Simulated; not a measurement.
**SbH, singlet along the distance Sb1-H2**

Starting geometry (PBE0/def2-TZVP stationary point for this spin):

```xyz
2

Sb    0.0000    0.0000    0.0000
H     0.0000    0.0000    1.7130
```

From there H2 moves along the line of the two atoms named below, all else staying in place; atoms are numbered as listed. Energies are in kJ/mol, counted from the starting geometry at the same level.

Basis def2-TZVPP with its core potentials. Only valence electrons are correlated (noble-gas cores and the filled d shells of p-block atoms frozen). R marks a restricted (for open shells ROHF) determinant. Active spaces: valence = (6e, 5o) chosen from the atoms' valence shells. No spin–orbit coupling is included; scalar relativity enters through the core potentials alone.

The determinant fills πx and πy unequally, so it is a mixture of Σ and Δ, which weighs on every level built on one determinant. Runs in a small pair space aren't shown, since their orbitals change along the scan.

Full CI is exact within this basis and frozen core; it isn't the basis-set limit.

```json
{"distance Sb1-H2 (Å)": "1.510", "full CI": "40.7", "unpaired electrons (full CI)": "2.02", "error RHF": "-5.1", "error RCCSD": "-0.6", "error RCCSD(T)": "0.0", "error BCCD(T)": "0.1", "error CASSCF (valence space)": "4.0", "error MRCISD (valence space)": "-0.3"}
{"distance Sb1-H2 (Å)": "1.713", "full CI": "0.0", "unpaired electrons (full CI)": "2.03", "error RHF": "0.0", "error RCCSD": "0.0", "error RCCSD(T)": "0.0", "error BCCD(T)": "0.0", "error CASSCF (valence space)": "0.0", "error MRCISD (valence space)": "0.0"}
{"distance Sb1-H2 (Å)": "1.838", "full CI": "7.6", "unpaired electrons (full CI)": "2.04", "error RHF": "3.9", "error RCCSD": "0.5", "error RCCSD(T)": "0.0", "error BCCD(T)": "0.0", "error CASSCF (valence space)": "-3.1", "error MRCISD (valence space)": "-0.1"}
{"distance Sb1-H2 (Å)": "2.385", "full CI": "123.5", "unpaired electrons (full CI)": "2.16", "error RHF": "32.5", "error RCCSD": "4.5", "error RCCSD(T)": "0.2", "error BCCD(T)": "0.2", "error CASSCF (valence space)": "-17.7", "error MRCISD (valence space)": "-1.1"}
{"distance Sb1-H2 (Å)": "3.117", "full CI": "240.4", "unpaired electrons (full CI)": "2.95", "error RHF": "109.2", "error RCCSD": "16.3*", "error RCCSD(T)": "-1.6*", "error BCCD(T)": "-0.7*", "error CASSCF (valence space)": "-31.0", "error MRCISD (valence space)": "-2.5"}
{"distance Sb1-H2 (Å)": "4.538", "full CI": "279.9", "unpaired electrons (full CI)": "3.96", "error RHF": "277.5", "error RCCSD": "32.6*", "error RCCSD(T)": "-32.9*", "error BCCD(T)": "-19.0*", "error CASSCF (valence space)": "-34.7", "error MRCISD (valence space)": "-1.4"}
```

An asterisk marks runs whose energy the program itself flagged as in doubt.

Unpaired electrons are Σ n²(2−n)² over natural occupations. Errors are those of relative energies. In total energy the starting point itself misses full CI by: RHF 361.7, RCCSD 32.7, RCCSD(T) 15.9, BCCD(T) 15.9, CASSCF (valence space) 261.1, MRCISD (valence space) 14.0 kJ/mol.

Spread of the error over the points with a reference, to 4.538 Å (largest less smallest): MRCISD (valence space) 2.5, BCCD(T) 19.2, RCCSD(T) 33.2, RCCSD 33.3, CASSCF (valence space) 38.7, RHF 282.6 kJ/mol.

Going outwards, the relative energy of RCCSD(T) first misses by more than 4.2 kJ/mol (1 kcal/mol) at 4.538 Å.

Going outwards, the relative energy of BCCD(T) first misses by more than 4.2 kJ/mol (1 kcal/mol) at 4.538 Å.

Going outwards, the relative energy of CASSCF (valence space) first misses by more than 4.2 kJ/mol (1 kcal/mol) at 2.385 Å.

CASSCF lacks dynamic correlation, of which the bound molecule has more, so its curve rises 34.7 kJ/mol too little out to 4.538 Å. RHF keeps both spins in the same orbitals, so it can't give open-shell fragments and ends 277.5 kJ/mol too high at 4.538 Å. BCCD(T) falls under the reference: its perturbative term grows as the gap closes, and it ends 19.0 kJ/mol too low at 4.538 Å. RCCSD(T) falls under the reference: its perturbative term grows as the gap closes, and it ends 32.9 kJ/mol too low at 4.538 Å.

Cost: 137 timed runs behind this (inputs of 2 atoms) needed 0.51 to 58 s of wall time each (median 3.3 s), on 1 to 2 threads of AMD EPYC 7R13, plus one NVIDIA H100 GPU for 36 of the runs. For example: PBE0/def2-TZVPP (12 runs), 0.54 to 14 s each on one thread; BCCD(T)/def2-TZVPP (6 runs), 1.3 to 6 s each on one thread; CCSD(T)/def2-TZVPP (11 runs), 1.1 to 21 s each on one thread; PBE/def2-TZVPP (6 runs), 2.5 to 11 s each on one thread. Launch command of the longest: `dft run in.yaml --threads 1 --pin off --events-out ev --progress --plain --max-ram 4160MiB --backend cpu`. The times give a sense of scale, and aren't a controlled comparison. The hosts and some GPUs were shared, and the program was a development build.
